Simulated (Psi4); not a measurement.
# OMP2/def2-TZVP (density fitting for correlation) run of SiNH5 (SMILES [SiH3]N)

Aim: the energy change on altering one bond length of SiNH5 at OMP2/def2-TZVP (density fitting for correlation), from 2 runs. 

The results are computed with Psi4 1.11.

### 1 The system as given

The species is SiNH5 (7 atoms), meant as a singlet with charge 0. As SMILES, `[SiH3]N`. The coordinates come from a PBE0-D4/def2-TZVP relaxation.

Bond lengths: Si1–N2 1.720 Å, Si1–H3 1.486 Å, Si1–H4 1.486 Å, Si1–H5 1.494 Å, N2–H6 1.007 Å, N2–H7 1.007 Å. Angles: Si1–N2–H6 119.6°, Si1–N2–H7 119.6°, N2–Si1–H3 107.9°, N2–Si1–H4 107.9°, N2–Si1–H5 116.0°, H6–N2–H7 110.7°, H3–Si1–H4 110.5°, H3–Si1–H5 107.3°, H4–Si1–H5 107.3°.

### 2 A single-point energy at OMP2/def2-TZVP (density fitting for correlation)

The input, calc.dat:

```
memory 2200 MB

molecule mol {
  0 1
  Si    -0.413010    -0.292700    -0.422350
  N      0.611760     0.348670     0.801280
  H     -0.018320    -1.706330    -0.653330
  H     -1.813170    -0.217090     0.068940
  H     -0.367930     0.402730    -1.743970
  H      0.391580     1.238230     1.219480
  H      1.609100     0.226510     0.729930
  units angstrom
  symmetry c1
}

set globals {
  basis           def2-TZVP
  reference       rhf
  puream          true
  e_convergence   1e-09
  d_convergence   1e-08
  scf_type        pk
  num_frozen_docc 6
}

energy("omp2")
```

Run with:

```bash
$ psi4 -i calc.dat -o calc.out -n 1
```

calc.out:

```text
[...]
  Running in c1 symmetry.
[...]
  Nuclear repulsion =   64.839844758789525
[...]
  Multiplicity = 1
[...]
  Nalpha       = 13
  Nbeta        = 13
[...]
    Number of basis functions: 98
[...]
   @RHF iter   1:  -346.24172814099114   -5.43308e-01   4.79128e-03 DIIS/ADIIS
[...]
   @RHF iter  10:  -346.34807626167179   -3.86535e-11   9.52819e-09 DIIS
[...]
    Orbital Energies [Eh]
    ---------------------
    Doubly Occupied:
       1A    -68.772605     2A    -15.536074     3A     -6.120314
       4A     -4.227129     5A     -4.227045     6A     -4.226601
       7A     -1.137010     8A     -0.719044     9A     -0.659520
      10A     -0.554373    11A     -0.491240    12A     -0.473225
      13A     -0.401499
[...]
  @RHF Final Energy:  -346.34807626167179
   => Energetics <=
    Nuclear Repulsion Energy =             64.8398447587895248
    One-Electron Energy =                -607.2844842784642196
    Two-Electron Energy =                 196.0965632580028455
    Total Energy =                       -346.3480762616717925
[...]
 Multipole Moments:
 ------------------------------------------------------------------------------------
     Multipole            Electronic (a.u.)      Nuclear  (a.u.)        Total (a.u.)
 ------------------------------------------------------------------------------------
 L = 1.  Multiply by 2.5417464519 to convert [e a0] to [Debye]
 Dipole X            :          0.2348430            0.1220526            0.3568956
 Dipole Y            :          0.1138259            0.2767427            0.3905686
 Dipole Z            :          0.3494502           -0.2689404            0.0805098
 Magnitude           :                                                    0.5351636
[...]
	Warning: cc_lambda option is changed to TRUE
	For this residual convergence, default PCG convergence is:     1.00e-07
[...]
	DF-MP2 Total Energy (a.u.)         :  -346.68374802278362
[...]
	DF-MP2 Total Energy (a.u.)         :  -346.68675832239035
[...]
	DF-OMP2 Total Energy (a.u.)        :  -346.68675832239182
[...]
```

It took 14 s on 1 thread of Intel Xeon Platinum 8488C (Sapphire Rapids), shared host; peak memory 0.38 GiB.

### 3 The distorted shape

The input, h5nsi.xyz:

```xyz
7
H5NSi
Si    -0.236860    -1.004374    -0.756922
N      0.787910    -0.363004     0.466708
H      0.157830    -2.418004    -0.987902
H     -1.637020    -0.928764    -0.265632
H     -0.191780    -0.308944    -2.078542
H      0.391580     1.238230     1.219480
H      1.785250    -0.485164     0.395358
```

The input, calc.py:

```python
import psi4

psi4.set_memory('2200 MB')
psi4.set_num_threads(1)
psi4.core.set_output_file('run.log', False)

with open('h5nsi.xyz') as f:
    atoms = ''.join(f.readlines()[2:])
mol = psi4.geometry('0 1\n' + atoms + 'symmetry c1')

psi4.set_options({
    'puream': True,
    'e_convergence': 1e-09,
    'd_convergence': 1e-08,
    'scf_type': 'pk',
    'num_frozen_docc': 6,
})

energy_value, wavefunction = psi4.energy('omp2/def2-TZVP', molecule=mol, return_wfn=True)
print(f'omp2/def2-TZVP energy: {energy_value:.10f} Eh')
```

Run with:

```bash
$ python calc.py
```

run.log:

```text
[...]
  Running in c1 symmetry.
[...]
  Nuclear repulsion =   62.354015031561552
[...]
  Multiplicity = 1
[...]
  Nalpha       = 13
  Nbeta        = 13
[...]
    Number of basis functions: 98
[...]
   @RHF iter   1:  -345.99429684565371   -6.65747e-01   5.48424e-03 DIIS/ADIIS
[...]
   @RHF iter  13:  -346.17918810250040   -9.09495e-12   6.12653e-09 DIIS
[...]
    Orbital Energies [Eh]
    ---------------------
    Doubly Occupied:
       1A    -68.777226     2A    -15.586882     3A     -6.124688
       4A     -4.231492     5A     -4.231323     6A     -4.230936
       7A     -1.093443     8A     -0.715928     9A     -0.588444
      10A     -0.496300    11A     -0.492365    12A     -0.442227
      13A     -0.396169
[...]
  @RHF Final Energy:  -346.17918810250040
   => Energetics <=
    Nuclear Repulsion Energy =             62.3540150315615520
    One-Electron Energy =                -602.2515621736642970
    Two-Electron Energy =                 193.7183590396023476
    Total Energy =                       -346.1791881025004614
[...]
 Multipole Moments:
 ------------------------------------------------------------------------------------
     Multipole            Electronic (a.u.)      Nuclear  (a.u.)        Total (a.u.)
 ------------------------------------------------------------------------------------
 L = 1.  Multiply by 2.5417464519 to convert [e a0] to [Debye]
 Dipole X            :          0.3578076           -0.0253135            0.3324941
 Dipole Y            :         -0.5146613            0.8721250            0.3574637
 Dipole Z            :          0.0321987            0.0109606            0.0431593
 Magnitude           :                                                    0.4900973
[...]
	Warning: cc_lambda option is changed to TRUE
	For this residual convergence, default PCG convergence is:     1.00e-07
[...]
	DF-MP2 Total Energy (a.u.)         :  -346.53648420440339
[...]
	DF-MP2 Total Energy (a.u.)         :  -346.54363965046429
[...]
	DF-OMP2 Total Energy (a.u.)        :  -346.54363965046554
[...]
```

Standard output:

```text
omp2/def2-TZVP energy: -346.5436396505 Eh
```

Wall time 17 s (1 thread of Intel Xeon Platinum 8488C (Sapphire Rapids), shared host); peak memory 0.38 GiB.

### 4 Outcome

Level: OMP2/def2-TZVP (density fitting for correlation), 6 core orbitals frozen.

```
                                                         quantity          value
                                        first shape: total energy  -346.68676 Eh
                 first shape: HOMO energy (Hartree–Fock orbitals)      -10.93 eV
                 first shape: LUMO energy (Hartree–Fock orbitals)        3.05 eV
               first shape: HOMO–LUMO gap (Hartree–Fock orbitals)       13.98 eV
         first shape: correlation energy (6 core orbitals frozen)     -338.7 mEh
                                    distorted shape: total energy  -346.54364 Eh
             distorted shape: HOMO energy (Hartree–Fock orbitals)      -10.78 eV
             distorted shape: LUMO energy (Hartree–Fock orbitals)        0.46 eV
           distorted shape: HOMO–LUMO gap (Hartree–Fock orbitals)       11.24 eV
     distorted shape: correlation energy (6 core orbitals frozen)     -364.5 mEh
energy change with the N2–H6 bond stretched from 1.007 to 1.813 Å       3.894 eV
```

With the N2–H6 bond stretched from 1.007 to 1.813 Å the energy rises by 3.89 eV (376 kJ/mol). The first shape isn't relaxed at this level, so the change isn't measured from a minimum. A restricted reference can't describe the breaking bond well at this length.
